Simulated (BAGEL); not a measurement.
# HF/STO-3G (density fitting with cc-pvqz-jkfit) run of C5H8 (Ethenylcyclopropane)

What is the vertical singlet–triplet gap of C5H8 (Ethenylcyclopropane) at HF/STO-3G (density fitting with cc-pvqz-jkfit)? 

The calculation is run with BAGEL 1.2.2.

**1. The molecule**

C5H8 has 13 atoms, charge 0, and is taken as a singlet. As SMILES, `C=CC1CC1`. The coordinates come from a PBE0-D4/def2-TZVP relaxation. This is one conformer, not always the lowest.

Bond lengths: C1–C2 1.327 Å, C2–C3 1.466 Å, C3–C4 1.507 Å, C3–C5 1.507 Å, C4–C5 1.490 Å, C1–H6 1.083 Å, C1–H7 1.085 Å, C2–H8 1.090 Å, C3–H9 1.085 Å, C4–H10 1.083 Å, C4–H11 1.083 Å, C5–H12 1.083 Å, C5–H13 1.083 Å. Some angles: C1–C2–C3 125.3°, C2–C3–C4 119.4°, C2–C3–C5 119.4°, C4–C3–C5 59.3°, C3–C4–C5 60.4°, C3–C5–C4 60.4°, C1–C2–H8 119.1°, C3–C2–H8 115.6°, C2–C1–H6 121.5°, C2–C1–H7 121.4°.

**2. The energy at HF/STO-3G (density fitting with cc-pvqz-jkfit)**

Contents of input.json:

```json
{ "bagel": [

{
  "title": "molecule",
  "basis": "sto-3g",
  "df_basis": "cc-pvqz-jkfit",
  "angstrom": true,
  "geometry": [
    { "atom": "C", "xyz": [      -1.966840,      -1.121820,      -0.028780 ] },
    { "atom": "C", "xyz": [      -1.085250,      -0.129870,      -0.000330 ] },
    { "atom": "C", "xyz": [       0.372200,      -0.292190,      -0.008270 ] },
    { "atom": "C", "xyz": [       1.225270,       0.720570,      -0.727410 ] },
    { "atom": "C", "xyz": [       1.229000,       0.678920,       0.762000 ] },
    { "atom": "H", "xyz": [      -3.032950,      -0.930950,      -0.021000 ] },
    { "atom": "H", "xyz": [      -1.650600,      -2.159610,      -0.061030 ] },
    { "atom": "H", "xyz": [      -1.444310,       0.898430,       0.031580 ] },
    { "atom": "H", "xyz": [       0.720780,      -1.319170,      -0.037990 ] },
    { "atom": "H", "xyz": [       0.713860,       1.542080,      -1.214400 ] },
    { "atom": "H", "xyz": [       2.096140,       0.356020,      -1.257370 ] },
    { "atom": "H", "xyz": [       0.720140,       1.471920,       1.296600 ] },
    { "atom": "H", "xyz": [       2.102550,       0.285670,       1.266380 ] }
  ]
},

{ "title": "hf" },

{ "title": "print", "file": "orbitals.molden", "orbitals": true }

]}
```

Run with:

```sh
$ BAGEL_NUM_THREADS=1 BAGEL input.json > input.out
```

Standard output:

```text
* using 1 threads per process

  ===============================================================
  ===============================================================

  *** Geometry ***

  { "atom" : "C", "xyz" : [     -3.716789,     -2.119933,     -0.054386 ] },
  { "atom" : "C", "xyz" : [     -2.050825,     -0.245419,     -0.000624 ] },
  { "atom" : "C", "xyz" : [      0.703356,     -0.552159,     -0.015628 ] },
  { "atom" : "C", "xyz" : [      2.315425,      1.361680,     -1.374606 ] },
  { "atom" : "C", "xyz" : [      2.322473,      1.282973,      1.439971 ] },
  { "atom" : "H", "xyz" : [     -5.731445,     -1.759241,     -0.039684 ] },
  { "atom" : "H", "xyz" : [     -3.119182,     -4.081071,     -0.115330 ] },
  { "atom" : "H", "xyz" : [     -2.729350,      1.697787,      0.059678 ] },
  { "atom" : "H", "xyz" : [      1.362077,     -2.492870,     -0.071791 ] },
  { "atom" : "H", "xyz" : [      1.349000,      2.914109,     -2.294883 ] },
  { "atom" : "H", "xyz" : [      3.961131,      0.672780,     -2.376085 ] },
  { "atom" : "H", "xyz" : [      1.360867,      2.781526,      2.450219 ] },
  { "atom" : "H", "xyz" : [      3.973244,      0.539838,      2.393111 ] },

  Number of auxiliary basis functions:      938

  Since a DF basis is specified, we compute 2- and 3-index integrals:
    o Being stored without compression. Storage requirement is 0.008 GB

  Number of basis functions:       33
  Number of electrons      :       38

    * METHOD: MOLECULE                             0.80

  *** RHF ***

  === Nuclear Repulsion ===
   163.7743322885

      * DIIS with orbital gradients will be used.

  === RHF iteration (sto-3g) ===
      0       -191.57011040          0.00775568           0.05
      1       -191.60141463          0.00227544           0.05
      2       -191.60366930          0.00088241           0.05
      3       -191.60393104          0.00009366           0.05
      4       -191.60393403          0.00001792           0.05
      5       -191.60393427          0.00000423           0.05
      6       -191.60393429          0.00000152           0.05
      7       -191.60393429          0.00000039           0.05
      8       -191.60393429          0.00000007           0.05
      9       -191.60393429          0.00000002           0.05
     10       -191.60393429          0.00000001           0.05
    * SCF iteration converged.

    * Permanent dipole moment:
           (   -0.108180,    -0.059393,    -0.001428) a.u.

    * METHOD: HF                                   0.63

    * METHOD: PRINT                                0.00

  ===============================================================
```

It took 1.6 s on 1 thread of Arm Neoverse V2, shared host; peak memory 0.092 GiB.

**3. The triplet**

Contents of calc.json:

```json
{ "bagel" : [

{
  "title" : "molecule",
  "basis" : "sto-3g",
  "df_basis" : "cc-pvqz-jkfit",
  "angstrom" : "true",
  "geometry" : [
    { "atom" : "C", "xyz" : [   -1.966840,   -1.121820,   -0.028780 ] },
    { "atom" : "C", "xyz" : [   -1.085250,   -0.129870,   -0.000330 ] },
    { "atom" : "C", "xyz" : [    0.372200,   -0.292190,   -0.008270 ] },
    { "atom" : "C", "xyz" : [    1.225270,    0.720570,   -0.727410 ] },
    { "atom" : "C", "xyz" : [    1.229000,    0.678920,    0.762000 ] },
    { "atom" : "H", "xyz" : [   -3.032950,   -0.930950,   -0.021000 ] },
    { "atom" : "H", "xyz" : [   -1.650600,   -2.159610,   -0.061030 ] },
    { "atom" : "H", "xyz" : [   -1.444310,    0.898430,    0.031580 ] },
    { "atom" : "H", "xyz" : [    0.720780,   -1.319170,   -0.037990 ] },
    { "atom" : "H", "xyz" : [    0.713860,    1.542080,   -1.214400 ] },
    { "atom" : "H", "xyz" : [    2.096140,    0.356020,   -1.257370 ] },
    { "atom" : "H", "xyz" : [    0.720140,    1.471920,    1.296600 ] },
    { "atom" : "H", "xyz" : [    2.102550,    0.285670,    1.266380 ] }
  ]
},
{
  "title" : "uhf",
  "nopen" : 2
},
{
  "title" : "print",
  "file" : "orbitals.molden",
  "orbitals" : "true"
}

]}
```

Run with:

```sh
$ BAGEL_NUM_THREADS=1 BAGEL calc.json > calc.out
```

Standard output:

```text
* using 1 threads per process

  ===============================================================
  ===============================================================

  *** Geometry ***

  { "atom" : "C", "xyz" : [     -3.716789,     -2.119933,     -0.054386 ] },
  { "atom" : "C", "xyz" : [     -2.050825,     -0.245419,     -0.000624 ] },
  { "atom" : "C", "xyz" : [      0.703356,     -0.552159,     -0.015628 ] },
  { "atom" : "C", "xyz" : [      2.315425,      1.361680,     -1.374606 ] },
  { "atom" : "C", "xyz" : [      2.322473,      1.282973,      1.439971 ] },
  { "atom" : "H", "xyz" : [     -5.731445,     -1.759241,     -0.039684 ] },
  { "atom" : "H", "xyz" : [     -3.119182,     -4.081071,     -0.115330 ] },
  { "atom" : "H", "xyz" : [     -2.729350,      1.697787,      0.059678 ] },
  { "atom" : "H", "xyz" : [      1.362077,     -2.492870,     -0.071791 ] },
  { "atom" : "H", "xyz" : [      1.349000,      2.914109,     -2.294883 ] },
  { "atom" : "H", "xyz" : [      3.961131,      0.672780,     -2.376085 ] },
  { "atom" : "H", "xyz" : [      1.360867,      2.781526,      2.450219 ] },
  { "atom" : "H", "xyz" : [      3.973244,      0.539838,      2.393111 ] },

  Number of auxiliary basis functions:      938

  Since a DF basis is specified, we compute 2- and 3-index integrals:
    o Being stored without compression. Storage requirement is 0.008 GB

  Number of basis functions:       33
  Number of electrons      :       38

    * METHOD: MOLECULE                             0.81

  *** Open-shell HF ***

  === Nuclear Repulsion ===
   163.7743322885

      * DIIS with orbital gradients will be used.

  === UHF iteration (sto-3g) ===
      0       -191.36574687          0.02177199           0.11
      1       -191.44751282          0.00932032           0.10
      2       -191.46719221          0.00401562           0.10
      3       -191.47200442          0.00190901           0.10
      4       -191.47359602          0.00028689           0.10
      5       -191.47365318          0.00007251           0.10
      6       -191.47366608          0.00001234           0.10
      7       -191.47366941          0.00000563           0.10
      8       -191.47367063          0.00000397           0.10
      9       -191.47367133          0.00000099           0.10
     10       -191.47367135          0.00000014           0.10
     11       -191.47367135          0.00000009           0.10
     12       -191.47367135          0.00000004           0.09
     13       -191.47367135          0.00000001           0.09
    * SCF iteration converged.

    * S^2 (UHF) is 2.0271

    * Permanent dipole moment:
           (   -0.019734,     0.005499,     0.000317) a.u.

    * METHOD: UHF                                  1.51

    * METHOD: PRINT                                0.00

  ===============================================================
```

Wall time 2.5 s (1 thread of Arm Neoverse V2, shared host); peak memory 0.091 GiB.

**4. Summary of results**

Level: HF/STO-3G (density fitting with cc-pvqz-jkfit).

```
                                        quantity          value
                           singlet: total energy  -191.60393 Eh
                          singlet: dipole moment         0.31 D
                            singlet: HOMO energy       -7.81 eV
                            singlet: LUMO energy        8.48 eV
                          singlet: HOMO–LUMO gap       16.29 eV
                           triplet: total energy  -191.47367 Eh
                          triplet: dipole moment         0.05 D
                                   triplet: ⟨S²⟩          2.027
vertical energy of the triplet above the singlet       3.545 eV
```

What this shows: At this shape the triplet lies 3.54 eV (82 kcal/mol) above the singlet. In a minimal basis such a difference can be off by several eV, whatever the method.
